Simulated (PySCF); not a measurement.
Homolysis of single bonds, series NC-X. Isolated molecules, 0 K electronic values unless said otherwise. Strings in code marks are SMILES.

Level of theory: PySCF 2.14.0 with PBE-D3(BJ)/def2-TZVP. 

A: whole molecule (`CC(C)C#N`)
B: radical fragment (`N#C[S]`)
C: whole molecule (`C(#N)C=C`)
D: radical fragment (`[OH]`)
E: radical fragment (`C[CH]C#N`)
F: radical fragment (`[CH]=O`)

**Question.** Pick the species with the lowest dipole moment.

**Answer.** F (1.48 D); next is D (1.73 D).
